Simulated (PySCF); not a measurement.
Species: C₅H₁₂P (charge -1).
SMILES with atom numbers: `[CH3:1][C:2]([CH3:3])([CH3:4])[CH2:5][PH-:6]` (hydrogens: H7, H8, H9 on C1; H10, H11, H12 on C3; H13, H14, H15 on C4; H16, H17 on C5; H18 on P6)

Computed with PySCF at PBE0/pcSseg-1, non-relativistic, on one gas-phase PBE0-D3(BJ)/def2-SVP geometry that isn't relaxed in the solvent. The solvent is an IEF-PCM continuum (cavity from Bondi-type radii × 1.2). Specific hydrogen bonds and non-electrostatic terms are outside this model.

Gas phase at PBE0/pcSseg-1: HOMO 1.09 eV, LUMO 4.90 eV.

What does the continuum do to the energy and the frontier levels at PBE0/pcSseg-1 in acetone and methanol?

| solvent | ε | E(solvent) − E(gas) (kcal/mol) | polarisation term (kcal/mol) | distortion of the solute (kcal/mol) | HOMO (eV) | LUMO (eV) |
| --- | --- | --- | --- | --- | --- | --- |
| acetone | 20.49 | -57.21 | -61.62 | 4.41 | -3.76 | 1.55 |
| methanol | 32.61 | -58.50 | -63.22 | 4.72 | -3.87 | 1.48 |

The first energy column is the sum of the next two and covers electrostatics alone. From acetone to methanol the lowering changes by a factor 1.02, Born's factor 1 − 1/ε by 1.02 and ε itself by 1.6.

Which radius a makes Born's formula ΔE = −(q²/2a)(1 − 1/ε) give the value in methanol?

a = q²(1 − 1/ε)/(2|ΔE|) = 2.75 Å, with q = -1 e and |ΔE| = 0.0932 Eh; the farthest nucleus lies 3.12 Å from the centroid of the nuclei. The formula assumes a point charge at the centre of a sphere.

Which IAO charges (PBE0/pcSseg-1) respond most in acetone (means over atoms taken as equivalent)?

```
   atoms                     environment  gas (e)  solvent (e)  change
      P6    phosphorus bonded to C and H   -0.578       -0.679  -0.101
 H16/H17              methylene hydrogen   +0.098       +0.111  +0.013
     H18                    P–H hydrogen   -0.093       -0.080  +0.013
 H7 (×9)                 methyl hydrogen   +0.115       +0.123  +0.008
C1/C3/C4                   methyl carbon   -0.405       -0.409  -0.004
      C5  sp3 carbon bound to phosphorus   -0.398       -0.401  -0.003
      C2           quaternary sp3 carbon   +0.056       +0.057  +0.001
```

Which Mayer bond orders change most in acetone?

```json
{"bond": "C5–P6", "length (Å)": "1.893", "gas": "1.006", "solvent": "0.970", "change": "-0.036"}
{"bond": "P6–H18", "length (Å)": "1.446", "gas": "0.904", "solvent": "0.922", "change": "+0.018"}
{"bond": "C3–H10", "length (Å)": "1.104", "gas": "0.934", "solvent": "0.947", "change": "+0.013"}
{"bond": "C4–H14", "length (Å)": "1.106", "gas": "0.931", "solvent": "0.944", "change": "+0.013"}
{"bond": "C1–C2", "length (Å)": "1.530", "gas": "1.003", "solvent": "1.014", "change": "+0.011"}
{"bond": "C2–C5", "length (Å)": "1.556", "gas": "0.948", "solvent": "0.955", "change": "+0.007"}
{"bond": "C5–H16", "length (Å)": "1.109", "gas": "0.949", "solvent": "0.953", "change": "+0.004"}
{"bond": "C1–H8", "length (Å)": "1.104", "gas": "0.967", "solvent": "0.964", "change": "-0.003"}
```

Hardware: Intel Xeon 6975P-C, one thread, on a shared host. Cost: 16 s wall, 0.93 GiB resident at most. This is the whole shielding run at PBE0/pcSseg-1 in methanol, SCF included.

The values belong to the conformer `[CH3:1][C:2]([CH3:3])([CH3:4])[CH2:5][PH-:6]`: C1–C2–C5–P6 180°, H–P6–C5–C2 83°.
